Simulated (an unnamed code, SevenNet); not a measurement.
# 1T (CdI2-type) TiTe₂: properties by level of theory

| level (code) | equilibrium lattice constant a (Å) | lattice parameter c (Å) |
|---|---|---|
| SevenNet-0 | 3.738 | 7.266 |
| PBE-D3(BJ) (unnamed code) | 3.698 | 6.384 |
| r²SCAN+rVV10 (unnamed code) | 3.782 | 6.616 |

Caveats: SevenNet-0 keeps the same 1T structure but with a wider gap between the layers, hence its long c; it was trained on PBE and PBE+U data without a dispersion correction. The unnamed code's density-functional and Hartree–Fock values are scalar-relativistic unless marked +SOC, with PAW data made under PBE.

Computed values are for the static lattice.

The unnamed code is a first-principles code.
